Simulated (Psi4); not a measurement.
**C3H3O (SMILES O=C1[CH]C1) at UPBE0/aug-cc-pVDZ**

Aim: the vertical doublet–quartet gap of C3H3O at UPBE0/aug-cc-pVDZ, from 2 runs. 

Program for the calculation: Psi4 1.11.

1 further run of the same task is left out (set aside as unsound or not needed).

### 1 The structure to begin with

C3H3O has 7 atoms, charge 0, and is taken as a doublet. As SMILES, `O=C1[CH]C1`. The shape is that of a GFN2-xTB optimisation.

Bond lengths: O1–C2 1.188 Å, C2–C3 1.346 Å, C2–C4 1.620 Å, C3–C4 1.466 Å, C3–H5 1.067 Å, C4–H6 1.082 Å, C4–H7 1.084 Å. Some angles: O1–C2–C3 163.3°, O1–C2–C4 137.9°, C3–C2–C4 58.4°, C2–C3–C4 70.2°, C2–C4–C3 51.4°, C2–C3–H5 136.5°, C4–C3–H5 132.0°, C2–C4–H6 107.4°, C2–C4–H7 128.1°, C3–C4–H6 121.1°.

### 2 Energy and forces at UPBE0/aug-cc-pVDZ

File job.py:

```python
import psi4

psi4.set_memory('1600 MB')
psi4.set_num_threads(1)
psi4.core.set_output_file('output.dat', False)

m = psi4.geometry("""
0 2
O
C 1 1.188434
C 2 1.346055 1 163.2631
C 3 1.465871 2 70.23125 1 -167.8458
H 3 1.066985 2 136.49517 1 61.26145
H 4 1.081772 3 121.14109 5 -136.54676
H 4 1.084116 6 113.93117 2 147.69232
symmetry c1
no_reorient
no_com
""")

psi4.set_options({
    'reference': 'uks',
    'puream': True,
    'e_convergence': 1e-09,
    'd_convergence': 1e-08,
    'scf_type': 'pk',
    'dft_radial_points': 99,
    'dft_spherical_points': 590,
    'maxiter': 200,
})

result, w = psi4.gradient('pbe0/aug-cc-pVDZ', return_wfn=True)
psi4.oeprop(w, 'MULLIKEN_CHARGES', 'MAYER_INDICES', 'DIPOLE', title='PBE0')
print('gradient / Eh bohr^-1')
print(result.np.round(6))
print(f'energy = {w.energy():.10f} Eh')
```

Run with:

```console
python job.py
```

output.dat:

```text
[...]
  Running in c1 symmetry.
[...]
  Nuclear repulsion =  101.910364418062798
[...]
  Multiplicity = 2
[...]
  Nalpha       = 15
  Nbeta        = 14
[...]
    Number of basis functions: 119
[...]
   @UKS iter   1:  -190.78539403709885   -2.33499e-01   5.64406e-03 DIIS/ADIIS
[...]
   @UKS iter  17:  -191.02363858752233   -7.07701e-12   5.12063e-09 DIIS
[...]
   @S^2 Observed:                7.619439305E-01
[...]
    Orbital Energies [Eh]
    ---------------------
    Alpha Occupied:
       1A    -19.259581     2A    -10.352907     3A    -10.280738
       4A    -10.279371     5A     -1.121624     6A     -0.924616
       7A     -0.662840     8A     -0.586677     9A     -0.517689
      10A     -0.498735    11A     -0.467632    12A     -0.425307
      13A     -0.398315    14A     -0.291981    15A     -0.242111
    Alpha Virtual:
      16A     -0.003236    17A     -0.000125    18A      0.016024
      19A      0.029939    20A      0.034679    21A      0.065555
      22A      0.074010    23A      0.076907    24A      0.082916
      25A      0.097154    26A      0.105427    27A      0.111874
[...]
  @UKS Final Energy:  -191.02363858752233
   => Energetics <=
    Nuclear Repulsion Energy =            101.9103644180627981
    One-Electron Energy =                -459.7312949369371609
    Two-Electron Energy =                 186.3097376515277119
    DFT Exchange-Correlation Energy =     -19.5124457201756698
    Empirical Dispersion Energy =           0.0000000000000000
    VV10 Nonlocal Energy =                  0.0000000000000000
    Total Energy =                       -191.0236385875223277
[...]
  -Total Gradient:
     Atom            X                  Y                   Z
    ------   -----------------  -----------------  -----------------
       1       -0.003634866224     0.000978363376     0.014404794181
       2        0.005976498394    -0.000097128204     0.003733488299
       3        0.009196127213    -0.003114678335    -0.003565595792
       4       -0.004506072175     0.001670238068    -0.007511129701
       5       -0.010552781238     0.007551799109    -0.007837993575
       6        0.009691011317    -0.001604248836     0.003919923674
       7       -0.006170461895    -0.005383450910    -0.003142376232
[...]
 Multipole Moments:
 ------------------------------------------------------------------------------------
     Multipole            Electronic (a.u.)      Nuclear  (a.u.)        Total (a.u.)
 ------------------------------------------------------------------------------------
 L = 1.  Multiply by 2.5417464519 to convert [e a0] to [Debye]
 Dipole X            :          0.2085460           -0.0632642            0.1452818
 Dipole Y            :         -1.3657577            1.5743978            0.2086401
 Dipole Z            :         -2.5202172            3.5463274            1.0261102
 Magnitude           :                                                    1.0571375
[...]
  Mulliken Charges: (a.u.)
   Center  Symbol    Alpha    Beta     Spin     Total
       1     O     4.32942  4.07770  0.25172 -0.40712
       2     C     2.87320  2.87534 -0.00213  0.25146
       3     C     2.91595  2.43020  0.48575  0.65386
       4     C     2.80747  2.54274  0.26473  0.64979
       5     H     0.71682  0.73712 -0.02030 -0.45394
       6     H     0.65182  0.62178  0.03004 -0.27361
       7     H     0.70532  0.71512 -0.00981 -0.42044
   Total alpha = 15.00000, Total beta = 14.00000, Total charge =  0.00000
  Mayer Bond Indices:
[...]
```

The script printed:

```text
gradient / Eh bohr^-1
[[-3.6350e-03  9.7800e-04  1.4405e-02]
 [ 5.9760e-03 -9.7000e-05  3.7330e-03]
 [ 9.1960e-03 -3.1150e-03 -3.5660e-03]
 [-4.5060e-03  1.6700e-03 -7.5110e-03]
 [-1.0553e-02  7.5520e-03 -7.8380e-03]
 [ 9.6910e-03 -1.6040e-03  3.9200e-03]
 [-6.1700e-03 -5.3830e-03 -3.1420e-03]]
energy = -191.0236385875 Eh
```

It took 48 s on 1 thread of Intel Xeon 6975P-C (Granite Rapids), shared host; peak memory 0.73 GiB.

### 3 The quartet, same level

File c3h3o.dat:

```
memory 1.6 GB

molecule molecule1 {
  0 4
  O     -1.162790    -1.651160     0.499680
  C     -0.314330    -0.863700     0.230610
  C      0.877080    -0.265310     0.045310
  C     -0.197300     0.726570    -0.057930
  H      1.747120    -0.440160    -0.547070
  H     -0.569260     1.241580     0.817650
  H     -0.380510     1.252180    -0.988240
  symmetry c1
}

set globals {
  reference            uks
  puream               true
  e_convergence        1e-09
  d_convergence        1e-08
  scf_type             pk
  dft_radial_points    99
  dft_spherical_points 590
  maxiter              200
}

e_tot, wfn = gradient('pbe0/aug-cc-pVDZ', return_wfn=True)
```

Run with:

```console
psi4 c3h3o.dat c3h3o.out -n 1
```

c3h3o.out (excerpt; [...] marks lines left out):

```text
[...]
  Running in c1 symmetry.
[...]
  Nuclear repulsion =  101.910358030531071
[...]
  Multiplicity = 4
[...]
  Nalpha       = 16
  Nbeta        = 13
[...]
    Number of basis functions: 119
[...]
   @UKS iter   1:  -190.61530349637076   -6.34089e-02   5.37097e-03 DIIS/ADIIS
[...]
   @UKS iter  15:  -190.85147655550989   -1.06013e-11   5.19177e-09 DIIS
[...]
   @S^2 Observed:                3.762881036E+00
[...]
  @UKS Final Energy:  -190.85147655550989
   => Energetics <=
    Nuclear Repulsion Energy =            101.9103580305310714
    One-Electron Energy =                -459.3266210367117992
    Two-Electron Energy =                 186.0914598411419547
    DFT Exchange-Correlation Energy =     -19.5266733904711280
    Empirical Dispersion Energy =           0.0000000000000000
    VV10 Nonlocal Energy =                  0.0000000000000000
    Total Energy =                       -190.8514765555098904
[...]
 Multipole Moments:
 ------------------------------------------------------------------------------------
     Multipole            Electronic (a.u.)      Nuclear  (a.u.)        Total (a.u.)
 ------------------------------------------------------------------------------------
 L = 1.  Multiply by 2.5417464519 to convert [e a0] to [Debye]
 Dipole X            :         -1.1698352            1.4285489            0.2587138
 Dipole Y            :         -2.6220938            3.4108901            0.7887963
 Dipole Z            :          0.8911195           -1.1765413           -0.2854219
 Magnitude           :                                                    0.8778371
[...]
  -Total Gradient:
     Atom            X                  Y                   Z
    ------   -----------------  -----------------  -----------------
       1        0.064524754636     0.058885521574    -0.026867373056
       2        0.031722537720    -0.007187817744     0.038225741964
       3       -0.079328705649    -0.059495344910    -0.033361303176
       4       -0.003734423754     0.001361046309    -0.007683359907
       5       -0.016175953763     0.007066944570     0.025555743651
       6       -0.003153218420    -0.007257441010    -0.009640316592
       7        0.006145182360     0.006628601517     0.013770880747
[...]
```

It took 44 s on 1 thread of Intel Xeon 6975P-C (Granite Rapids), shared host; peak memory 0.74 GiB.

### 4 Summary of results

At UPBE0/aug-cc-pVDZ:

| quantity | value |
| --- | --- |
| doublet: total energy | -191.02364 Eh |
| doublet: dipole moment | 2.69 D |
| doublet: HOMO energy (highest over α and β) | -6.59 eV |
| doublet: LUMO energy (lowest over α and β) | -3.37 eV |
| doublet: ⟨S²⟩ | 0.762 |
| doublet: largest force on an atom | 0.780 eV/Å |
| quartet: total energy | -190.85148 Eh |
| quartet: dipole moment | 2.23 D |
| quartet: HOMO energy (highest over α and β) | -2.66 eV |
| quartet: ⟨S²⟩ | 3.763 |
| quartet: largest force on an atom | 5.380 eV/Å |
| vertical energy of the quartet above the doublet | 4.685 eV |

What this shows: At this shape the quartet lies 4.68 eV (452 kJ/mol) above the doublet. The largest force (doublet) is 0.78 eV/Å: the shape isn't a stationary point for this species at this level. Mulliken charges (doublet) run from -0.45 on H5 to +0.65 on C3; in a basis this large or diffuse they mean little.
